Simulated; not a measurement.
**C4: relaxing the atoms, batch in weak fields and harmonic vibrations**

Aim: for C4, 6 runs in a chain (relaxing the atoms, batch in weak fields and harmonic vibrations).

Method: DFT unrestricted wB97X-V, Gaussian basis cc-pVTZ, and further levels as typed in the inputs.

## (1) The system as given

Bond lengths: C1–C2 1.300 Å, C2–C3 1.285 Å, C3–C4 1.300 Å. Angles: C1–C2–C3 180.0°, C2–C3–C4 180.0°.

Structure file:

```xyz
4

C     0.0000    0.0000   -1.9425
C     0.0000    0.0000   -0.6425
C     0.0000    0.0000    0.6425
C     0.0000    0.0000    1.9425
```

## (2) Relaxing the atoms: C4

input.yaml reads:

```yaml
relax:
  f_tol: 0.001
  max_steps: 200
crystal:
  periodic: [false, false, false]
  atoms:
    - { symbol: C, position_ang: [0.0, 0.0, -1.9425] }
    - { symbol: C, position_ang: [0.0, 0.0, -0.6425] }
    - { symbol: C, position_ang: [0.0, 0.0, 0.6425] }
    - { symbol: C, position_ang: [0.0, 0.0, 1.9425] }
magnetization:
  spin_polarized: true
  initial_magnetization: 2
basis:
  gaussian: { orbitals: cc-pVTZ }
hamiltonian:
  xc: { name: wB97X-V }
```

Command:

```console
$ dft run input.yaml --threads 4 --pin off --max-ram 6144MiB --backend cpu --events-out ev --progress --plain --runs-dir out
```

Output, shortened:

```text
Warning: RAYON_NUM_THREADS=4 ignored (pool sized by the plan → 4); use --threads N
[...]
Functional definition: wB97X-V
[...]
      + integral(e_c_pw_opposite_spin*poly(b97_u_opposite, cos0, cos1)) + vv10(b, c)
656 factors; their error is unknown
154 factors; integrals over basis functions are off by at most 1.5e-5 eV
[...]
mean field -4138.28937006 eV, -152.0793293164 hartree, gradient 1.8e-5 eV, S^2 2.068394; 1 other end points of the search recorded, 0 dependent functions left out
[...]
reference -4138.28936898 eV, -152.0793292766 hartree; 13, 11 occupied and 107, 109 virtual orbitals, 656 factors
relax step   1: F+E_penalty+E_count = -4138.28937006 eV  Δ(F+E_penalty+E_count) = +0.000e0 eV  max|allowed force component| = 2.809e-1 eV/Å  Δτ_max = 0.0000 Å  (48 SCF iters, accepted)
[...]
relax step   3: F+E_penalty+E_count = -4138.29108448 eV  Δ(F+E_penalty+E_count) = -5.718e-5 eV  max|allowed force component| = 1.540e-3 eV/Å  Δτ_max = 0.0011 Å  (36 SCF iters, accepted)
[...]
relax step   4: F+E_penalty+E_count = -4138.29108449 eV  Δ(F+E_penalty+E_count) = -1.602e-8 eV  max|allowed force component| = 9.382e-5 eV/Å  Δτ_max = 0.0000 Å  (34 SCF iters, accepted)
656 factors; their error is unknown
154 factors; integrals over basis functions are off by at most 1.5e-5 eV
mean field -4138.29108449 eV, -152.0793923206 hartree, gradient 6.9e-6 eV, S^2 2.069488; 2 other end points of the search recorded, 0 dependent functions left out
[...]
reference -4138.29108341 eV, -152.0793922810 hartree; 13, 11 occupied and 107, 109 virtual orbitals, 656 factors
Total energy: -4138.29108341 eV, -152.0793922810 hartree
Atom 0 at    -0.000000     0.000000    -1.948639 Å, force    -0.000000     0.000000    -0.000029 eV/Å
Atom 1 at     0.000000    -0.000000    -0.644359 Å, force     0.000000    -0.000000     0.000094 eV/Å
Atom 2 at    -0.000000    -0.000000     0.644359 Å, force    -0.000000    -0.000000    -0.000094 eV/Å
Atom 3 at     0.000000     0.000000     1.948639 Å, force     0.000000     0.000000     0.000029 eV/Å
Dipole moment:     0.000000     0.000000    -0.000000 e Å
```

Run time: 10 s. Hardware: 4 threads of Arm Neoverse V2, shared host; peak memory 0.27 GiB.

Step by step:

| step | energy from step 1 (eV) | largest force component (eV/Å) |
| --- | --- | --- |
| 1 | 0.0000 | 0.2809 |
| 2 | -0.0017 | 0.0554 |
| 3 | -0.0017 | 0.0015 |
| 4 | -0.0017 | 0.0001 |

Step 1 is the start.

Before: Bond lengths: C1–C2 1.300 Å, C2–C3 1.285 Å, C3–C4 1.300 Å. Angles: C1–C2–C3 180.0°, C2–C3–C4 180.0°.

After: Bond lengths: C1–C2 1.304 Å, C2–C3 1.289 Å, C3–C4 1.304 Å. Angles: C1–C2–C3 180.0°, C2–C3–C4 180.0°.

## (3) Batch in weak fields

It takes final geometries of earlier steps.

input.yaml reads:

```yaml
magnetization:
  spin_polarized: true
  initial_magnetization: 2
hamiltonian:
  xc: { name: wB97X-V }
batch:
  members: [f0p.yaml, f0m.yaml, f1p.yaml, f1m.yaml, f2p.yaml, f2m.yaml]
output:
  forces: true
# f0m.yaml, one of 6 members:
crystal:
  periodic: [false, false, false]
  atoms:
    - { symbol: C, position_ang: [0.0, 0.0, -1.9486386] }
    - { symbol: C, position_ang: [0.0, 0.0, -0.64435935] }
    - { symbol: C, position_ang: [0.0, 0.0, 0.64435935] }
    - { symbol: C, position_ang: [0.0, 0.0, 1.9486386] }
basis:
  gaussian:
    orbitals: cc-pVTZ
    point_charges:
      - { charge: 2.500062, position_ang: [60.0, 0.0, 0.0] }
      - { charge: -2.500062, position_ang: [-60.0, 0.0, 0.0] }
```

Output, shortened:

```text
Warning: RAYON_NUM_THREADS=4 ignored (pool sized by the plan → 4); use --threads N
[...]
[... 1 set-up line as earlier in the session ...]
[...]
      + integral(e_c_pw_opposite_spin*poly(b97_u_opposite, cos0, cos1)) + vv10(b, c)
[...]
      + integral(e_c_pw_opposite_spin*poly(b97_u_opposite, cos0, cos1)) + vv10(b, c)
[...]
      + integral(e_c_pw_opposite_spin*poly(b97_u_opposite, cos0, cos1)) + vv10(b, c)
[...]
      + integral(e_c_pw_opposite_spin*poly(b97_u_opposite, cos0, cos1)) + vv10(b, c)
[...]
      + integral(e_c_pw_opposite_spin*poly(b97_u_opposite, cos0, cos1)) + vv10(b, c)
[...]
      + integral(e_c_pw_opposite_spin*poly(b97_u_opposite, cos0, cos1)) + vv10(b, c)
Member 2: Total energy: -4138.29113729 eV, -152.0793942611 hartree
Member 2: Atom 0 at     0.000000     0.000000    -1.948639 Å, force    -0.000000    -0.005200    -0.000024 eV/Å
[...]
Member 4: Atom 0 at     0.000000     0.000000    -1.948639 Å, force    -0.000000     0.000000     0.020820 eV/Å
Member 4: Atom 1 at     0.000000     0.000000    -0.644359 Å, force     0.000000    -0.000000    -0.020854 eV/Å
Member 4: Atom 2 at     0.000000     0.000000     0.644359 Å, force    -0.000000    -0.000000    -0.021147 eV/Å
Member 4: Atom 3 at     0.000000     0.000000     1.948639 Å, force     0.000000     0.000000     0.021143 eV/Å
Member 4: Dipole moment:    -0.000000    -0.000000     0.018765 e Å
Member 5: Total energy: -4138.29127125 eV, -152.0793991837 hartree
Member 5: Atom 0 at     0.000000     0.000000    -1.948639 Å, force    -0.000000     0.000000    -0.021143 eV/Å
Member 5: Atom 1 at     0.000000     0.000000    -0.644359 Å, force     0.000000    -0.000000     0.021147 eV/Å
Member 5: Atom 2 at     0.000000     0.000000     0.644359 Å, force    -0.000000    -0.000000     0.020854 eV/Å
Member 5: Atom 3 at     0.000000     0.000000     1.948639 Å, force     0.000000     0.000000    -0.020820 eV/Å
Member 5: Dipole moment:    -0.000000    -0.000000    -0.018765 e Å
```

Run time: 17 s. Hardware: 4 threads of Arm Neoverse V2, shared host; peak memory 0.85 GiB.

## (4) Harmonic vibrations


input.yaml reads:

```yaml
crystal:
  periodic: [false, false, false]
  atoms:
    - { symbol: C, position_ang: [0.0, 0.0, -1.9486386] }
    - { symbol: C, position_ang: [0.0, 0.0, -0.64435935] }
    - { symbol: C, position_ang: [0.0, 0.0, 0.64435935] }
    - { symbol: C, position_ang: [0.0, 0.0, 1.9486386] }
magnetization:
  spin_polarized: true
  initial_magnetization: 2
basis:
  gaussian: { orbitals: cc-pVTZ }
hamiltonian:
  xc: { name: wB97X-V }
phonons: {}
```

Command:

```console
$ dft run input.yaml --threads 4 --pin off --max-ram 6144MiB --backend cpu --events-out ev --progress --plain --runs-dir out
```

Output, shortened:

```text
Warning: RAYON_NUM_THREADS=4 ignored (pool sized by the plan → 4); use --threads N
[...]
[... 1 set-up line as earlier in the session ...]
[...]
      + integral(e_c_pw_opposite_spin*poly(b97_u_opposite, cos0, cos1)) + vv10(b, c)
656 factors; their error is unknown
154 factors; integrals over basis functions are off by at most 1.5e-5 eV
[...]
mean field -4138.29108449 eV, -152.0793923206 hartree, gradient 1.7e-5 eV, S^2 2.069488; 1 other end points of the search recorded, 0 dependent functions left out
[...]
reference -4138.29108341 eV, -152.0793922810 hartree; 13, 11 occupied and 107, 109 virtual orbitals, 656 factors
[...]
656 factors; their error is unknown
154 factors; integrals over basis functions are off by at most 1.5e-5 eV
mean field -4138.29108211 eV, -152.0793922329 hartree, gradient 2.1e-6 eV, S^2 2.069489; 0 other end points of the search recorded, 0 dependent functions left out
[...]
reference -4138.29069558 eV, -152.0793780285 hartree; 13, 11 occupied and 107, 109 virtual orbitals, 656 factors
[...]
656 factors; their error is unknown
154 factors; integrals over basis functions are off by at most 1.5e-5 eV
mean field -4138.29069614 eV, -152.0793780488 hartree, gradient 1.4e-6 eV, S^2 2.069170; 0 other end points of the search recorded, 0 dependent functions left out
[...]
reference -4138.29069505 eV, -152.0793780090 hartree; 13, 11 occupied and 107, 109 virtual orbitals, 656 factors
Total energy: -4138.29108341 eV, -152.0793922810 hartree
Atom 0 at     0.000000     0.000000    -1.948639 Å, force    -0.000000     0.000000    -0.000031 eV/Å
Atom 1 at     0.000000     0.000000    -0.644359 Å, force     0.000000    -0.000000     0.000097 eV/Å
Atom 2 at     0.000000     0.000000     0.644359 Å, force    -0.000000    -0.000000    -0.000097 eV/Å
Atom 3 at     0.000000     0.000000     1.948639 Å, force     0.000000     0.000000     0.000031 eV/Å
Dipole moment:     0.000000     0.000000     0.000000 e Å
Vibrations: 185.71 185.71 419.43 419.43 956.48 1626.63 2191.83 cm⁻¹, zero-point energy 0.371036 eV
```

Wall time 17 s (4 threads of Arm Neoverse V2, shared host); peak memory 0.27 GiB.

Harmonic frequencies from the force constants, with rigid motions projected out (i: imaginary):

| mode | cm⁻¹ | IR (km/mol) |
| --- | --- | --- |
| 1 | 186 | 22.0 |
| 2 | 186 | 22.0 |
| 3 | 420 | 0.0 |
| 4 | 420 | 0.0 |
| 5 | 957 | 0.0 |
| 6 | 1627 | 358.0 |
| 7 | 2193 | 0.0 |

## (5) Relaxing the atoms: unrestricted B2PLYP, Gaussian basis cc-pVTZ

input.yaml reads:

```yaml
relax:
  f_tol: 0.001
  max_steps: 200
crystal:
  periodic: [false, false, false]
  atoms:
    - { symbol: C, position_ang: [0.0, 0.0, -1.9425] }
    - { symbol: C, position_ang: [0.0, 0.0, -0.6425] }
    - { symbol: C, position_ang: [0.0, 0.0, 0.6425] }
    - { symbol: C, position_ang: [0.0, 0.0, 1.9425] }
magnetization:
  spin_polarized: true
  initial_magnetization: 2
basis:
  gaussian: { orbitals: cc-pVTZ }
hamiltonian:
  xc: { name: B2PLYP }
```

Command:

```console
$ dft run input.yaml --threads 4 --pin off --max-ram 6144MiB --backend cpu --events-out ev --progress --plain --runs-dir out
```

Output, shortened:

```text
Warning: RAYON_NUM_THREADS=4 ignored (pool sized by the plan → 4); use --threads N
[...]
Functional definition: B2PLYP
[...]
824 factors; integrals over basis functions are off by at most 2.6e-4 eV
[...]
mean field -4131.64539154 eV, -151.8351676094 hartree, gradient 3.2e-6 eV, S^2 2.086544; 4 other end points of the search recorded, 0 dependent functions left out
4 core orbitals not correlated: weight in the atoms' cores, before any rotation towards them, 1.000 or more for the frozen orbitals, at most 0.000 for the correlated occupied ones
reference -4131.64554018 eV, -151.8351730716 hartree; 9, 7 occupied and 107, 109 virtual orbitals, 824 factors
second order -17.14166672 eV of doubles, -0.00000000 eV of singles
[...]
relax step   1: F+E_penalty+E_count = -4136.27364156 eV  Δ(F+E_penalty+E_count) = +0.000e0 eV  max|allowed force component| = 4.598e-1 eV/Å  Δτ_max = 0.0000 Å  (102 SCF iters, accepted)
[...]
824 factors; integrals over basis functions are off by at most 2.6e-4 eV
[...]
mean field -4131.63589414 eV, -151.8348185863 hartree, gradient 2.3e-6 eV, S^2 2.088716; 5 other end points of the search recorded, 0 dependent functions left out
4 core orbitals not correlated: weight in the atoms' cores, before any rotation towards them, 1.000 or more for the frozen orbitals, at most 0.000 for the correlated occupied ones
reference -4131.63604308 eV, -151.8348240599 hartree; 9, 7 occupied and 107, 109 virtual orbitals, 824 factors
second order -17.19211325 eV of doubles, -0.00000000 eV of singles
[...]
Total energy: -4136.27791366 eV, -152.0054096573 hartree
Atom 0 at     0.000000    -0.000000    -1.952135 Å, force    -0.000000     0.000000    -0.000034 eV/Å
Atom 1 at    -0.000000     0.000000    -0.644750 Å, force     0.000000     0.000000     0.000171 eV/Å
Atom 2 at    -0.000000     0.000000     0.644750 Å, force     0.000000    -0.000000    -0.000171 eV/Å
Atom 3 at     0.000000    -0.000000     1.952135 Å, force    -0.000000    -0.000000     0.000034 eV/Å
Dipole moment:     0.000000     0.000000    -0.000000 e Å
```

Wall time 15 s (4 threads of Arm Neoverse V2, shared host); peak memory 0.41 GiB.

Step by step:

```
step  energy from step 1 (eV)  largest force component (eV/Å)
   1                   0.0000                          0.4598
   2                  -0.0039                          0.1078
   3                  -0.0041                          0.0037
   4                  -0.0041                          0.0002
```

Step 1 is the start.

Before: Bond lengths: C1–C2 1.300 Å, C2–C3 1.285 Å, C3–C4 1.300 Å. Angles: C1–C2–C3 180.0°, C2–C3–C4 180.0°.

After: Bond lengths: C1–C2 1.307 Å, C2–C3 1.289 Å, C3–C4 1.307 Å. Angles: C1–C2–C3 180.0°, C2–C3–C4 180.0°.

## (6) Batch in weak fields

It takes final geometries of earlier steps.

input.yaml reads:

```yaml
magnetization:
  spin_polarized: true
  initial_magnetization: 2
hamiltonian:
  xc: { name: B2PLYP }
batch:
  members: [f0p.yaml, f0m.yaml, f1p.yaml, f1m.yaml, f2p.yaml, f2m.yaml]
output:
  forces: true
# f0m.yaml, one of 6 members:
crystal:
  periodic: [false, false, false]
  atoms:
    - { symbol: C, position_ang: [0.0, 0.0, -1.95213503] }
    - { symbol: C, position_ang: [0.0, 0.0, -0.64474954] }
    - { symbol: C, position_ang: [0.0, 0.0, 0.64474954] }
    - { symbol: C, position_ang: [0.0, 0.0, 1.95213503] }
basis:
  gaussian:
    orbitals: cc-pVTZ
    point_charges:
      - { charge: 2.500062, position_ang: [60.0, 0.0, 0.0] }
      - { charge: -2.500062, position_ang: [-60.0, 0.0, 0.0] }
```

Output, shortened:

```text
Warning: RAYON_NUM_THREADS=4 ignored (pool sized by the plan → 4); use --threads N
[...]
[... 1 set-up line as earlier in the session ...]
[...]
Member 3: Total energy: -4136.27795753 eV, -152.0054112695 hartree
Member 3: Atom 0 at     0.000000     0.000000    -1.952135 Å, force     0.000000     0.005522    -0.000019 eV/Å
Member 3: Atom 1 at     0.000000     0.000000    -0.644750 Å, force    -0.000000    -0.005532     0.000178 eV/Å
Member 3: Atom 2 at     0.000000     0.000000     0.644750 Å, force     0.000000    -0.005532    -0.000178 eV/Å
Member 3: Atom 3 at     0.000000     0.000000     1.952135 Å, force    -0.000000     0.005522     0.000019 eV/Å
Member 3: Dipole moment:     0.000000    -0.005432     0.000000 e Å
Member 2: Total energy: -4136.27795756 eV, -152.0054112706 hartree
Member 2: Atom 0 at     0.000000     0.000000    -1.952135 Å, force    -0.000000    -0.005522    -0.000021 eV/Å
[...]
Member 5: Atom 0 at     0.000000     0.000000    -1.952135 Å, force     0.000000    -0.000000    -0.020647 eV/Å
Member 5: Atom 1 at     0.000000     0.000000    -0.644750 Å, force    -0.000000     0.000000     0.020746 eV/Å
Member 5: Atom 2 at     0.000000     0.000000     0.644750 Å, force     0.000000    -0.000000     0.020311 eV/Å
Member 5: Atom 3 at     0.000000     0.000000     1.952135 Å, force    -0.000000     0.000000    -0.020370 eV/Å
Member 5: Dipole moment:    -0.000000     0.000000    -0.018318 e Å
Member 4: Total energy: -4136.27808681 eV, -152.0054160204 hartree
Member 4: Atom 0 at     0.000000     0.000000    -1.952135 Å, force     0.000000    -0.000000     0.020370 eV/Å
Member 4: Atom 1 at     0.000000     0.000000    -0.644750 Å, force    -0.000000     0.000000    -0.020311 eV/Å
Member 4: Atom 2 at     0.000000     0.000000     0.644750 Å, force     0.000000    -0.000000    -0.020746 eV/Å
Member 4: Atom 3 at     0.000000     0.000000     1.952135 Å, force    -0.000000     0.000000     0.020647 eV/Å
Member 4: Dipole moment:    -0.000000     0.000000     0.018318 e Å
```

Wall time 22 s (4 threads of Arm Neoverse V2, shared host); peak memory 1.2 GiB.

## (7) Harmonic vibrations


input.yaml reads:

```yaml
crystal:
  periodic: [false, false, false]
  atoms:
    - { symbol: C, position_ang: [0.0, 0.0, -1.95213503] }
    - { symbol: C, position_ang: [0.0, 0.0, -0.64474954] }
    - { symbol: C, position_ang: [0.0, 0.0, 0.64474954] }
    - { symbol: C, position_ang: [0.0, 0.0, 1.95213503] }
magnetization:
  spin_polarized: true
  initial_magnetization: 2
basis:
  gaussian: { orbitals: cc-pVTZ }
hamiltonian:
  xc: { name: B2PLYP }
phonons: {}
```

Command:

```console
$ dft run input.yaml --threads 4 --pin off --max-ram 6144MiB --backend cpu --events-out ev --progress --plain --runs-dir out
```

Output, shortened:

```text
Warning: RAYON_NUM_THREADS=4 ignored (pool sized by the plan → 4); use --threads N
[...]
[... 1 set-up line as earlier in the session ...]
[...]
824 factors; integrals over basis functions are off by at most 2.6e-4 eV
[...]
mean field -4131.63589414 eV, -151.8348185862 hartree, gradient 1.6e-6 eV, S^2 2.088716; 4 other end points of the search recorded, 0 dependent functions left out
4 core orbitals not correlated: weight in the atoms' cores, before any rotation towards them, 1.000 or more for the frozen orbitals, at most 0.000 for the correlated occupied ones
reference -4131.63604308 eV, -151.8348240598 hartree; 9, 7 occupied and 107, 109 virtual orbitals, 824 factors
second order -17.19211319 eV of doubles, -0.00000000 eV of singles
[...]
824 factors; integrals over basis functions are off by at most 2.6e-4 eV
[...]
4 core orbitals not correlated: weight in the atoms' cores, before any rotation towards them, 1.000 or more for the frozen orbitals, at most 0.000 for the correlated occupied ones
reference -4131.63522518 eV, -151.8347940024 hartree; 9, 7 occupied and 107, 109 virtual orbitals, 824 factors
second order -17.19379086 eV of doubles, -0.00000000 eV of singles
[...]
Total energy: -4136.27791365 eV, -152.0054096566 hartree
Atom 0 at     0.000000     0.000000    -1.952135 Å, force     0.000000    -0.000000    -0.000034 eV/Å
Atom 1 at     0.000000     0.000000    -0.644750 Å, force    -0.000000     0.000000     0.000172 eV/Å
Atom 2 at     0.000000     0.000000     0.644750 Å, force     0.000000     0.000000    -0.000172 eV/Å
Atom 3 at     0.000000     0.000000     1.952135 Å, force     0.000000    -0.000000     0.000034 eV/Å
Dipole moment:    -0.000000     0.000000    -0.000000 e Å
Vibrations: 177.63 177.63 387.98 387.98 933.54 1580.80 2120.93 cm⁻¹, zero-point energy 0.357477 eV
```

Run time: 35 s. Hardware: 4 threads of Arm Neoverse V2, shared host; peak memory 0.41 GiB.

Harmonic frequencies from the force constants, with rigid motions projected out (i: imaginary):

| mode | cm⁻¹ | IR (km/mol) |
| --- | --- | --- |
| 1 | 178 | 24.8 |
| 2 | 178 | 24.8 |
| 3 | 388 | 0.0 |
| 4 | 388 | 0.0 |
| 5 | 934 | 0.0 |
| 6 | 1582 | 342.0 |
| 7 | 2122 | 0.0 |

## (8) Results

```
step                                         level  energy above the lowest (eV)  charge  2S+1 typed  ⟨S²⟩  dipole (D)  time
   2  unrestricted wB97X-V, Gaussian basis cc-pVTZ                         0.000       0           3  2.07        0.00  10 s
   4  unrestricted wB97X-V, Gaussian basis cc-pVTZ                         0.000       0           3  2.07        0.00  17 s
   5   unrestricted B2PLYP, Gaussian basis cc-pVTZ                         0.000       0           3  2.09        0.00  15 s
   7   unrestricted B2PLYP, Gaussian basis cc-pVTZ                         0.000       0           3  2.09        0.00  35 s
```

Energies compare only among runs of one formula, size, charge, level and basis; each such set counts from its lowest member.

| quantity | value |
| --- | --- |
| mean polarisability (step 3) | 7.10 Å³ |
| harmonic frequencies (step 4) | 186 to 2193 cm⁻¹ |
| zero-point energy (step 4) | 0.371 eV |
| mean polarisability (step 6) | 7.00 Å³ |
| harmonic frequencies (step 7) | 178 to 2122 cm⁻¹ |
| zero-point energy (step 7) | 0.358 eV |

In step 4 all modes are real: a minimum. In step 7 all modes are real: a minimum.
